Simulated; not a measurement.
Results of LDA (plane waves, PAW) for hcp Co.

A relaxed, unreconstructed slab of the (0001) face has 8 atoms, two equal faces of 5.105 Å² each and an energy of -40500.3716 eV. A bulk cell of 2 atoms with the same orientation and in-plane k mesh has -10125.5348 eV. Energies are extrapolated to zero smearing.

Settings: plane-wave cutoff 500 eV, 30×30×1 k mesh (along the axes of the cell as run), Fermi–Dirac smearing 0.1 eV, spin-polarised with parallel moments, scalar-relativistic PAW data made under PBE.

Worked out: γ = (E_slab − N E_bulk per atom)/2A = [-40500.3716 − 8 × (-10125.5348/2)]/(2 × 5.105) = 0.1731 eV/Å². With 16.022 J/m² per eV/Å² this is 2.77 J/m², or 0.88 eV per surface cell and face.

The program is a first-principles code.
